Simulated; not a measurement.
**Structure relaxation of Zn3Sb**

Method: DFT PBE, scalar-relativistic, plane waves, PAW. Cutoff 420 eV, Γ-centred k mesh, Gaussian smearing, no spin polarisation in the final step.

The start puts Zn3Sb on the Li3N structure type (P6/mmm, No. 191), with Sb in place of N, Zn in place of Li, at a guessed volume.

```
CELL_PARAMETERS angstrom
4.31352 0.00000 0.00000
-2.15676 3.73562 0.00000
0.00000 0.00000 4.55247
ATOMIC_POSITIONS crystal
Zn 0.00000 0.00000 0.50000
Zn 0.33333 0.66667 0.00000
Zn 0.66667 0.33333 0.00000
Sb 0.00000 0.00000 0.00000
```

Steps on the 6×6×4 mesh (4 atoms). 9 of 10 steps are shown, and the free energy counts from the last. Trial steps that were taken back and renewals of the plane-wave basis can be among the rows.

```csv
step,ΔF (meV/atom),V (Å³/atom),P (GPa)
1,788.0,18.34,37.02
2,350.4,20.92,18.76
3,114.1,23.92,7.65
4,45.0,26.58,1.53
5,41.4,27.21,0.14
7,12.3,27.27,2.00
8,2.4,28.48,0.73
9,0.6,29.29,0.06
10,0.0,29.29,0.04
```

Steps on the 12×12×10 mesh (4 atoms). 5 of 6 steps are shown, and the free energy counts from the last.

| step | ΔF (meV/atom) | V (Å³/atom) | P (GPa) |
| --- | --- | --- | --- |
| 1 | 15.0 | 29.29 | 0.00 |
| 2 | 4.1 | 29.27 | 0.04 |
| 3 | 0.4 | 29.30 | 0.23 |
| 4 | 0.1 | 29.69 | -0.02 |
| 6 | 0.0 | 29.71 | 0.00 |

A final relaxation ran on a 12×12×10 mesh. The relaxed crystal, P6/mmm (No. 191):

Space group P6/mmm (No. 191). a = 4.986 Å, b = 4.986 Å, c = 5.521 Å, α = 90.00°, β = 90.00°, γ = 120.00°
```json
{"atom": "Zn", "site": "1b", "symmetry": "6/mmm", "x": "0.0000", "y": "0.0000", "z": "0.5000"}
{"atom": "Zn", "site": "2c", "symmetry": "-6m2", "x": "0.3333", "y": "0.6667", "z": "0.0000"}
{"atom": "Sb", "site": "1a", "symmetry": "6/mmm", "x": "0.0000", "y": "0.0000", "z": "0.0000"}
```

```yaml
Volume_per_atom: 29.71 Å³
Density: 4.44 g/cm³
Energy_over_the_elements: 0.46 eV/atom
Gap_on_the_12×12×10_mesh: 0 eV (a metal)
```

The zero of energy is the elements' standard structures at the same level; no fitted shifts are applied.

The final run used a 12×12×10 mesh on its 4-atom cell and 0.10 eV smearing. For metals, differences of a few meV/atom aren't resolved. Spin–orbit coupling is left out.

Symmetry constrained the relaxation, so the result can be a saddle point.

Cost: 3 runs of about 3 core-minutes in all, on Arm Neoverse V2 (shared hosts).